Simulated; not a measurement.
input.yaml

```yaml
crystal:
  periodic: [false, false, false]
  atoms:
    - { symbol: B, position_ang: [0.0, 0.0, 0.0] }
    - { symbol: O, position_ang: [0.0, 0.0, 1.76] }
    - { symbol: H, position_ang: [-0.9095, -0.2814, 2.0971] }
    - { symbol: H, position_ang: [1.0305, 0.0, -0.595] }
    - { symbol: C, position_ang: [-1.3856, 0.0, -0.8] }
    - { symbol: H, position_ang: [-1.9458, -0.9305, -0.5708] }
    - { symbol: H, position_ang: [-1.9898, 0.8797, -0.4946] }
    - { symbol: H, position_ang: [-1.1839, 0.0508, -1.8903] }
    - { symbol: H, position_ang: [0.0668, 1.4124, 0.4698] }
    - { symbol: H, position_ang: [0.0544, 1.1498, 1.3187] }
basis:
  gaussian: { orbitals: cc-pVDZ }
hamiltonian:
  xc: pbe0
  dispersion: d4
relax:
  f_tol: 0.15
  max_steps: 25
  restrain:
    - { distance: [0, 8], at: 2.39, k: 30.0 }
    - { distance: [9, 1], at: 2.21, k: 30.0 }
    - { distance: [0, 1], at: 1.41, k: 30.0 }
    - { distance: [9, 8], at: 0.66, k: 30.0 }
output:
  orbitals: {}
```

Command:

```bash
$ dft run input.yaml --threads 1 --pin off --max-ram 2048MiB --backend cpu --events-out ev --progress --plain --runs-dir out
```

Hardware: 1 thread of Arm Neoverse N1, on a shared host.

Q: Roughly how long does this run take, and how much memory?

A: 45 s, with a peak of 0.13 GiB, for 10 ionic steps.
